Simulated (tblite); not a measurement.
C5H9O (doublet state).
Cartesian coordinates in Å at the GFN2-xTB level; atoms count from 1:
```xyz
15
C5H9O angstrom
C     -1.8494    0.3409    0.7109
C     -0.8126   -0.7042    0.7176
C     -0.0368   -0.7771   -0.6019
C      0.7390    0.5144   -0.8514
C      1.9541    0.6539    0.0161
O      2.3596   -0.1536    0.8032
H     -2.1744    0.7954    1.6258
H     -2.3899    0.5621   -0.1898
H     -1.2704   -1.6922    0.8930
H     -0.1171   -0.5428    1.5450
H      0.6655   -1.6112   -0.5651
H     -0.7332   -0.9472   -1.4251
H      1.0785    0.5762   -1.8895
H      0.0930    1.3795   -0.6703
H      2.4896    1.6138   -0.1405
```

Level: GFN2-xTB in tblite, geometry and Hessian alike; calculated harmonic values, unscaled, isolated species. Against measured fundamentals such values can be off by several per cent, at times by over 20. One conformer, not necessarily the lowest. Open shells enter through the occupations alone, without spin polarisation, and single modes of such species can be off by tens of per cent.

Harmonic wavenumbers (cm⁻¹): 59.8, 109.9, 140.0, 155.3, 209.0, 309.4, 414.6, 476.0, 650.4, 702.7, 814.8, 867.6, 913.9, 947.6, 991.5, 1055.1, 1109.2, 1116.2, 1152.9, 1169.8, 1229.2, 1310.9, 1327.0, 1340.7, 1384.2, 1404.0, 1415.3, 1449.3, 1473.2, 1791.1, 2735.3, 2810.1, 2939.3, 2958.6, 2968.5, 2985.3, 2998.0, 3129.0, 3172.8.

A = 6379, B = 2183, C = 2054 MHz; mass 85.065 u (most abundant isotopes); point group C1, symmetry number 1; spin multiplicity 2.

Q: Zero-point energy?

A: Half the sum of the wavenumbers: 27094 cm⁻¹ = 324.11 kJ/mol.

Q: What is S at 200 K and 1 bar for an ideal gas of classical rigid rotors and harmonic oscillators?

A: Translation 155.97, rotation 107.24, vibration 55.56, spin (R ln 2) 5.76: S = 324.5 J/(mol K).

Q: And Cp and H(200 K) − H(0)?

A: Cp = 91.64 J/(mol K), of which vibrations give 58.38 (their classical limit is 39 R = 324.3); H(200 K) − H(0) = 12.80 kJ/mol without the zero-point energy, 6.15 from vibrations.

Q: Blend soft modes into free rotors: weight 1/[1 + (100 cm⁻¹/ν̃)⁴] for the oscillator and the rest for a rotor with moment μB/(μ + B), μ = h/(8π²ν), B = 10⁻⁴⁴ kg m². What vibrational entropy results?

A: 52.96 J/(mol K) in place of 55.56, which changes −T·S at 200 K by +0.52 kJ/mol.

Q: What must be added to the electronic energy to get the Gibbs energy at 200 K and 1 bar?

A: ZPE + [H(200 K) − H(0)] − T·S = 324.11 + 12.80 − 64.91 = 272.00 kJ/mol.

Hindered rotation and anharmonicity are outside this model. Other conformers, if any are populated, would add a mixing term that is left out. The structure is chiral; the term R ln 2 for an equal mix with its mirror image is left out.

The GFN2-xTB harmonic vibrations run behind this (15 atoms in its input) took 0.34 s of wall time on one thread of Arm Neoverse V1. The host was shared with other jobs, which can slow a run.
